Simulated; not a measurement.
Tetragonal perovskite BaTiO₃ (room-temperature form, which distorts further on cooling), treated with LDA (PAW).

Numerical settings: plane-wave cutoff 520 eV, 8×8×8 k mesh, Fermi–Dirac smearing 0.01 eV, no spin polarisation, scalar-relativistic PAW data made under PBE.

Shape and atoms are relaxed at each volume. At the smallest volume the cell comes out practically cubic (a = c = 3.889 Å), with its polar distortion almost gone; at the other three it stays tetragonal and polar.

Pressure at four volumes; x = ln(V/12.255 Å³). One pressure is withheld.

```json
[
 {"V (Å³/atom)": "11.765", "x": "-0.0408", "P (GPa)": "?"},
 {"V (Å³/atom)": "12.010", "x": "-0.0202", "P (GPa)": "3.35"},
 {"V (Å³/atom)": "12.255", "x": "0.0000", "P (GPa)": "0.00"},
 {"V (Å³/atom)": "12.745", "x": "0.0392", "P (GPa)": "-5.01"}
]
```

Problem. Pass a parabola P(x) through the three rows shown, estimate the bulk modulus and its pressure derivative near zero pressure, and predict the withheld pressure.

Solution. Slopes between the rows: (0.00 − (3.35))/(0.0000 − (-0.0202)) = -165.84 and (-5.01 − (0.00))/(0.0392 − (0.0000)) = -127.81 GPa. Their difference over the span 0.0594 is c = 38.03/0.0594 = 640.2 GPa, so P(x) = 3.35 + (-165.84)(x − (-0.0202)) + 640.2 (x − (-0.0202))(x − (0.0000)). At the middle row B = −dP/dx = −[-165.84 + 640.2 × 0.0202] = 152.9 GPa, and B′ = dB/dP = 2c/B = 8.4. At x = -0.0408 the parabola gives 7.30 GPa; the run gives 7.38 GPa. The Birch–Murnaghan fit to the energies at all volumes has B0 = 152 GPa and B′ = 8.6. That fit spans the change from the polar tetragonal to the nearly cubic cell, so its B′ is not that of a single phase, and the parabola's prediction is likewise an extrapolation across this change.

Note: the relaxation could not lower the start's symmetry, so the cell can be a saddle point above a distorted one; the bulk modulus comes from volumes at which shape and atoms were relaxed.

Spin–orbit coupling is not included.

The program is a first-principles code.
